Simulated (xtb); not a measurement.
xtb input:

```bash
xtb mol.xyz --gfn 2 --sp --chrg 0 --uhf 1
```
mol.xyz:
```
7

C     -0.00084066     0.06417934    -1.20111192
Si     0.00020234     0.04776781     0.68085373
H      0.00228281    -0.95744935    -1.59188620
H     -0.88652208     0.57124442    -1.58638550
H      0.88111184     0.57700419    -1.58731491
H     -1.21072394    -0.62626610     1.22079099
H      1.21606260    -0.61835849     1.21951500
```

**Question.** What final total energy does it print?

**Answer.** -6.34424 Eh (GFN2-xTB).
